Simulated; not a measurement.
Run this with the program, Python API and show what comes out.

`c2h2o.py`:
```python
# -*- coding: utf-8 -*-
"""Interaction energy of two C2H2O molecules, with the counterpoise correction."""

import logging
import sys

import dft

logging.basicConfig(stream=sys.stdout, format="[%(levelname)s] %(message)s")
log = logging.getLogger("calc")
log.setLevel(logging.INFO)

FIRST = [
    ("C", (-0.341, 0.253, -0.2377)),
    ("C", (0.5064, -0.4052, 0.365)),
    ("O", (1.2929, -1.0356, 0.9098)),
    ("H", (-1.1721, -0.1777, -0.6994)),
    ("H", (-0.2863, 1.3653, -0.3376)),
]
SECOND = [
    ("C", (1.5227, 3.3528, -2.8244)),
    ("C", (0.4401, 3.3153, -2.2404)),
    ("O", (-0.5775, 3.2692, -1.7158)),
    ("H", (1.608, 3.5047, -3.8535)),
    ("H", (2.5006, 3.2269, -2.297)),
]

def energy(atoms, ghosts=()):
    molecule = dft.Crystal.molecule()
    for symbol, xyz in atoms:
        molecule = molecule.atom(symbol, xyz)
    calc = (
        molecule.calculation()
        .basis(gaussian="cc-pVDZ")
        .functional("pbe0", dispersion="d4")
    )
    deck = calc.input()
    if ghosts:
        deck = deck.set(dft.key.basis.gaussian.ghost_atoms, [{"symbol": s, "position_ang": list(xyz)} for s, xyz in ghosts])
    return dft.Session.from_dict(deck).plan().execute().report["free_energy_ev"]


def main():
    # ghost atoms carry the functions of the partner
    both = energy(FIRST + SECOND)
    alone = energy(FIRST) + energy(SECOND)
    ghosted = energy(FIRST, SECOND) + energy(SECOND, FIRST)
    log.info(f"dimer {both:.6f} eV")
    log.info(f"interaction, uncorrected   {23.060548 * (both - alone):8.3f} kcal/mol")
    log.info(f"interaction, counterpoise  {23.060548 * (both - ghosted):8.3f} kcal/mol")
    log.info(f"basis-set superposition    {23.060548 * (alone - ghosted):8.3f} kcal/mol")


if __name__ == "__main__":
    main()
```

```console
$ python c2h2o.py
[INFO] dimer -8295.473285 eV
[INFO] interaction, uncorrected     -1.577 kcal/mol
[INFO] interaction, counterpoise    -0.875 kcal/mol
[INFO] basis-set superposition       0.702 kcal/mol
```

Uncorrected it is -1.577 kcal/mol, with the counterpoise correction -0.875 kcal/mol; the difference, 0.70 kcal/mol, is the superposition error.

What to keep in mind:
- The settings weren't tested for convergence.
- The dimer is a generated trial pose of unrelaxed monomers, not a minimum, so the figure is no binding energy, and the basis set is small.
- Run time: 4.2 s on 1 thread of Intel(R) Xeon(R) 6975P-C (Granite Rapids), with other jobs on the host, peak memory 0.25 GiB.

(A comment or docstring line of the script was reworded after the run, the code is as it ran; lines on the test bed's own set-up are left out of the output.)
